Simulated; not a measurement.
Input (PBE0/STO-3G):

Input:
```yaml
crystal:
  periodic: [false, false, false]
  atoms:
    - {symbol: O, position_ang: [1.06982681, -0.18778777, 0.05497058]}
    - {symbol: N, position_ang: [-0.00660330, 0.46114076, 0.01021508]}
    - {symbol: O, position_ang: [-1.06404892, -0.21571040, -0.06390877]}
basis:
  gaussian:
    orbitals: STO-3G
hamiltonian:
  xc: {name: PBE0}
total_charge: -1
```

End of the output:

```
integrals: 0.00 GiB planned
217 factors; integrals over basis functions are off by at most 2.2e-5 eV
mean field: 0.05 GiB planned
mean field evaluation 1: about -5493.8021 eV, gradient 2.7e1 eV
mean field evaluation 2: about -5492.6935 eV, gradient 3.4e1 eV
mean field evaluation 4: about -5495.7410 eV, gradient 1.8e-2 eV
mean field evaluation 8: about -5495.7559 eV, gradient 1.6e-4 eV
mean field -5495.75591998 eV, -201.9653049021 hartree, gradient 1.6e-5 eV, S^2 0.000000; 0 other end points of the search recorded, 0 dependent functions left out
reference -5495.75592364 eV, -201.9653050364 hartree; 12, 12 occupied and 3, 3 virtual orbitals, 217 factors
Total energy: -5495.75592364 eV, -201.9653050364 hartree
```
